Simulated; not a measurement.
## Abstraction of F: C4H9F + CF3 → C4H9 + CF4

Species: C4H9F `CCC(C)F`, singlet; CF3 (trifluoromethyl radical) `F[C](F)F`, doublet; C4H9 (2-butyl radical) `C[CH]CC`, doublet; CF4 (tetrafluoromethane) `FC(F)(F)F`, singlet. A radical takes F: the energy is the difference in strength between two C–F bonds in different surroundings.

Shapes, held fixed at every level: PBE0-D4/def2-TZVP. Flexible molecules stand in one conformer, not always the lowest. Programs: an electronic-structure code. The zero-point and thermal change to 298 K, harmonic and unscaled (PBE0-D4/def2-TZVP), is -6.3 kJ/mol.

```csv
level,kind,ΔH(298 K) (kJ/mol),less CCSD(T)/CBS estimate,core time (sum over the molecules)
HF/def2-TZVPP,Hartree–Fock,-71.6,-9.9,–
PBE-D4/def2-TZVPP,GGA,-55.8,+5.9,35 s
B3LYP-D4/def2-TZVPP,global hybrid,-56.3,+5.4,58 s
wB97M-V/def2-TZVPP,range-separated hybrid,-66.2,-4.5,2.3 min
wB97X-V/def2-TZVPP,range-separated hybrid,-59.0,+2.7,99 s
MP2/def2-SVP,perturbation theory,-76.5,-14.8,–
CCSD(T)/def2-SVP,coupled cluster or CI,-76.8,-15.1,1.8 min
CCSD(T)/CBS estimate,coupled cluster or CI,-61.7,0.0,2.1 h
```

The highest level, CCSD(T)/CBS estimate, gives ΔH(298 K) = -61.7 kJ/mol; the levels span -76.8 to -55.8. The column of differences is taken from that level and isn't an error. No measured value is set beside it here. Open shells run unrestricted unless RO is named. The CBS estimate extrapolates MP2 from def2-TZVPP and def2-QZVPP and adds CCSD(T) − MP2 in the triple-zeta set, cores frozen. Core time is wall time times threads, on shared x86 and Arm servers, and rough.

Cost: 28 of the runs behind this (inputs of 4 to 14 atoms) took 1.4 s to 24 min of wall time each (median 7.5 s), on 2 to 4 threads of Arm Neoverse V1 (where recorded). For example: PBE-D4/def2-TZVPP single point (4 runs), 1.6 to 3.9 s each; CCSD(T)/def2-TZVPP single point (4 runs), 16 s to 24 min each. The times give a sense of scale, and aren't a controlled comparison. Some hosts were shared with other jobs. The program was a development build.
